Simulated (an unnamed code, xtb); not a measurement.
Breaking the Si1–Si2 bond in Si2H6 (SMILES [SiH3][SiH3]) (multiplicity 1 held, fragments rigid). Energies count from the point at 2.344 Å.
Geometry at that point (charge 0, multiplicity 1):
```xyz
8

Si    -1.16819     0.09529    -0.01499
Si     1.16819    -0.09529     0.01499
H     -1.74824    -0.84295    -1.00658
H     -1.56708     1.47655    -0.37970
H     -1.72749    -0.22224     1.32155
H      1.56708    -1.47655     0.37970
H      1.74824     0.84295     1.00658
H      1.72749     0.22224    -1.32155
```

R- and RO- levels are restricted; in cc, def2 and unpolarised 6-31G sets they are followed outwards from rest. Active spaces are followed from a long bond inwards. Levels need not reach the same state.

Correlated levels freeze the cores.

Run with the unnamed code; xtb for the GFN methods. Each number belongs to the level named beside it. The GFN methods have no spin term and hold the electronic entropy of 300 K.

Energies in kcal/mol.

| R (Å) | GFN2-xTB | R-CCSD(T)/cc-pV(D+d)Z | SC-NEVPT2 on CASSCF(2,2)/cc-pV(D+d)Z | FIC-MRCISD on CASSCF(2,2)/cc-pV(D+d)Z | FIC-MRCISD+Q on CASSCF(2,2)/cc-pV(D+d)Z |
|---|---|---|---|---|---|
| 1.875 | 90.7 | 55.3 | 55.0 | 56.1 | 55.6 |
| 2.110 | 9.7 | 10.5 | 10.4 | 10.9 | 10.7 |
| 2.344 | 0.0 | 0.0 | 0.0 | 0.0 | 0.0 |
| 2.579 | 6.0 | 4.7 | 4.0 | 4.3 | 4.6 |
| 2.813 | 15.6 | 15.4 | 14.1 | 14.7 | 15.2 |
| 3.165 | 32.0 | 33.9 | 31.9 | [?] | 33.4 |
| 3.516 | 47.3 | 49.9 | 47.3 | [?] | 49.0 |
| 4.103 | 64.9 | 66.4 | 63.3 | 63.7 | 64.8 |
| 4.689 | 72.9 | 71.7 | 69.5 | 69.6 | 70.9 |
| 5.392 | 75.2 | 71.0 | 71.4 | [?] | 72.8 |
| 6.330 | 75.5 | 68.4 | 71.9 | 71.9 | 73.2 |
| 7.502 | 75.6 | 66.5 | 71.9 | 72.0 | 73.3 |

Some entries are withheld; supply them.


- 3.516, FIC-MRCISD on CASSCF(2,2)/cc-pV(D+d)Z: 48.0
- 5.392, FIC-MRCISD on CASSCF(2,2)/cc-pV(D+d)Z: 71.5
- 3.165, FIC-MRCISD on CASSCF(2,2)/cc-pV(D+d)Z: 32.6

Doubts at one or more of the structures used: a restricted determinant that unrestricted orbitals would lower (R-CCSD(T)/cc-pV(D+d)Z); other coupled-cluster roots lie near (R-CCSD(T)/cc-pV(D+d)Z).
